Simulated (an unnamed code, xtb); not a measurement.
## Isomers of C2HClN2S in order of energy

5 gas-phase structures of C2HClN2S, from a drawn sample of its isomers (lower ones may exist). Each was relaxed with GFN2-xTB:

A. `Clc1ncns1`, a singlet
B. `Clc1nncs1`, a singlet
C. `Clc1ncsn1`, a singlet
D. `Clc1csnn1`, a singlet
E. `Clc1cnsn1`, a singlet

**Question.** Which do you expect lowest at r2SCAN-D4/def2-SVP, and how would the others follow?

**Answer.** Calculated order at r2SCAN-D4/def2-SVP: A (0.0), C (0.0), E (5.6), B (15.3), D (21.6) kcal/mol. Less than 1 kcal/mol parts A and C, so the order within that pair means little.

Energies above the lowest of each column, in kcal/mol; the last columns are at B3LYP/def2-SVP geometries and were run for some of them only (a dash: not run or not comparable):

| structure | GFN2-xTB | HF/STO-3G | r2SCAN-D4/def2-SVP | B3LYP/def2-SVP | CCSD(T)/def2-SVP + ΔMP2/def2-TZVPP |
| --- | --- | --- | --- | --- | --- |
| A | 1.5 | 0.9 | 0.0 | 0.1 | 0.6 |
| C | 0.0 | 0.0 | 0.0 | 0.0 | 0.0 |
| E | 3.2 | 4.7 | 5.6 | 5.0 | 2.5 |
| B | 14.9 | 10.3 | 15.3 | 15.8 | – |
| D | 18.9 | 15.3 | 21.6 | – | – |

Every level run on C puts it lowest or level with the lowest. CCSD(T)/def2-SVP + ΔMP2/def2-TZVPP orders those it was run on as C (0.0), A (0.6), E (2.5) kcal/mol. Less than 1 kcal/mol parts C and A, so the order within that pair means little. Frequencies (B3LYP/def2-SVP) were run for A, C, E alone. The ΔMP2 step shifts differences by up to 3.4 kcal/mol, which makes them less sure. ΔMP2 is the change of the MP2 energy from the smaller to the larger basis.

Over these structures GFN2-xTB departs from r2SCAN-D4/def2-SVP by 1.4 kcal/mol on average once a common shift is removed. The r2SCAN-D4/def2-SVP energy: about 1.1 s on a shared host (unnamed code).

Hardware for the timed runs behind this: 2 threads of Intel Xeon Platinum 8488C (Sapphire Rapids). The machines were shared, and the unnamed code was a development build.
